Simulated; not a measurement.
Input file:

```yaml
crystal:
  periodic: [false, false, false]
  atoms:
    - {symbol: Si, position_ang: [0.000000, 0.000000, 0.196700]}
    - {symbol: Be, position_ang: [0.000000, 0.000000, -1.882500]}
    - {symbol: H, position_ang: [0.000000, 0.000000, 1.685800]}
basis:
  gaussian: {orbitals: 6-31G}
magnetization: {spin_polarized: false, initial_magnetization: 3}
hamiltonian: {pseudopotentials: {relativity: scalar}}
correlation: {method: sc_nevpt2, electrons: outside_noble_gas, active_space: {window: {electrons: 3, orbitals: 9}, states: [{multiplicity: 4, weights: [0.5, 1]}], root: 1}}
```

```sh
$ dft run in.yaml --threads 1 --pin off --events-out ev --progress --plain --max-ram 2393MiB
```

Output:

```
491 factors; integrals over basis functions are off by at most 1.1e-7 eV
mean field evaluation 1: about -8285.9532 eV, gradient 6.8e0 eV
mean field evaluation 2: about -8285.9590 eV, gradient 6.8e0 eV
mean field evaluation 4: about -8287.0850 eV, gradient 1.1e0 eV
mean field evaluation 8: about -8287.1242 eV, gradient 1.1e-4 eV
mean field -8287.12415535 eV, -304.5461954946 hartree, gradient 1.3e-6 eV, S^2 3.750000; 0 other end points of the search recorded, 0 dependent functions left out
reference -8287.12415535 eV, -304.5461954946 hartree; 11, 8 occupied and 13, 16 virtual orbitals, 491 factors
state -8287.24923122 eV, -304.5507919480 hartree
state -8283.59436101 eV, -304.4164779453 hartree
state -8287.24923122 eV, -304.5507919480 hartree; corrected -8288.39888773 eV, -304.5930410457 hartree
state -8283.59436101 eV, -304.4164779453 hartree; corrected -8284.76836261 eV, -304.4596217082 hartree
Total energy: -8284.76836261 eV, -304.4596217082 hartree
Relativity: scalar
```

Ran on 1 thread of Arm Neoverse V2, shared host: 1.3 s wall, 0.08 GiB peak host memory.
